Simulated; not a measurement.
Gas-phase electronic energies from the program, PBE0-D4/def2-TZVP geometries. CCSD(T)/CBS is the MP2 limit (def2-TZVPP, def2-QZVPP) plus CCSD(T) − MP2 in def2-TZVPP, frozen cores. This one scheme is used for every species. Functionals use def2-TZVPP. Each species was taken in one conformer, which may not be the lowest.

Reaction (substitution at a C–C bond): `C#CC(C)(C)C` + `O=CO` → `C#COC=O` + `CC(C)C`

**Question.** Is it downhill or uphill in electronic energy at CCSD(T)/CBS, and by how much? (Estimate.)

**Answer.** The calculation gave: Uphill: ΔE = +26.9 kcal/mol.

**Question.** What do these levels give: r2SCAN0-D4, B2PLYP, revPBE, r2SCANh, CAM-B3LYP, CCSD/CBS(def2)? (Estimate.)

**Answer.** The program gave: r2SCAN0-D4 25.1, B2PLYP 24.4, revPBE 21.3, r2SCANh 24.2, CAM-B3LYP 22.9, CCSD/CBS(def2) 26.6 kcal/mol.

Largest T1 diagnostic among the species: 0.016.

From PBE to PBE0 (25 % exact exchange), in def2-TZVPP and without D4, ΔE moves by +1.6 kcal/mol. In def2-TZVPP, CCSD(T) changes the Hartree–Fock value by +2.1 kcal/mol (the triples alone add +0.2 kcal/mol) and MP2 changes it by +4.1 kcal/mol.

Wall times of runs on species here: CCSD(T)/def2-QZVPP single point (2 runs), 11 s to 8 min each. They ran on 2 threads of AMD EPYC (where recorded), plus one NVIDIA H100 GPU for one of the runs. Some shared hosts and GPUs; development build.
